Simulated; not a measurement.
Species: Si2H4Cl, charge 0, multiplicity 2. SMILES: Cl[SiH2][SiH2]
Coordinates optimised at B3LYP-D3(BJ)/def2-TZVP:
```xyz
7

Si    -1.8714    -0.3051    -0.1831
Si     0.3830    -0.7022     0.2553
Cl     1.4370     1.0385    -0.1541
H     -2.7134    -1.5227    -0.0529
H     -2.4422     0.8042     0.6205
H      0.8978    -1.7741    -0.6243
H      0.6672    -1.0591     1.6650
```
Charge 0, spin multiplicity 2.

Wanted: enthalpy of formation at 298 K, in kcal/mol. Conventions: 6-31G* and kin with 6d, 5d where marked; frozen cores in correlated levels; non-relativistic; UHF or UKS for open shells; dispersion terms only where a functional's name holds one; no spin-orbit coupling. CBS marks a two-point X^-3 extrapolation of the correlation energy; Hartree-Fock from the larger set. First-principles rows: single points at B3LYP-D3(BJ) geometries, with unscaled harmonic terms from B3LYP/6-31G* at its own minima, enthalpies of formation by atomisation with measured atoms.

```
species         coefficient  E at PBE/6-31G*, Eh  E at PBE/def2-TZVPD, Eh  H(298 K) - E, kcal/mol
--------------  -----------  ----------------------------  --------------------------------  ----------------------
[SiH2][SiH2]Cl           +1                   -1041.02808                       -1041.12025                   25.63
Cl atom                  -1                    -459.92714                        -459.95933                       -
H atom                   -4                      -0.49743                          -0.49962                       -
Si atom                  -2                    -289.20204                        -289.22297                       -
```

The atoms take no thermal term, since their enthalpies of formation at 0 K are used: the result is the sum of coefficient times E, plus the molecule's thermal term, plus number times (enthalpy of formation minus H(298) - H(0)) over the atoms. Measured values of the atoms (G2/97 table in ASE), kcal/mol:

```tsv
atom	number	enthalpy of formation of the gas at 0 K	H(298) - H(0) of the element's standard state
Cl	1	28.59	1.10
H	4	51.63	1.01
Si	2	106.60	0.76
```

Coupled cluster is a level with limits of its own, used here on species with T1 under 0.025 (0.045 for open shells) and stable references: CCSD(T)/CBS(aug-cc-pV(T+d)Z,aug-cc-pV(Q+d)Z). Value to compare with, CCSD(T)/CBS(aug-cc-pV(T+d)Z,aug-cc-pV(Q+d)Z): 8.6 kcal/mol. 1 Eh = 627.5095 kcal/mol.

**Question.** Work the quantity out at each level, and compare with CCSD(T)/CBS(aug-cc-pV(T+d)Z,aug-cc-pV(Q+d)Z).

**Answer.** 
- PBE/6-31G*: the sum of coefficient times E is -0.70714 Eh, or -443.74 kcal/mol; the thermal terms add 25.63; the atoms' measured terms add 441.65. Result: 23.5 kcal/mol. Its difference against CCSD(T)/CBS(aug-cc-pV(T+d)Z,aug-cc-pV(Q+d)Z) is 14.9 kcal/mol.
- PBE/def2-TZVPD: the sum of coefficient times E is -0.71650 Eh, or -449.61 kcal/mol; the thermal terms add 25.63; the atoms' measured terms add 441.65. Result: 17.7 kcal/mol. Its difference against CCSD(T)/CBS(aug-cc-pV(T+d)Z,aug-cc-pV(Q+d)Z) is 9.1 kcal/mol.
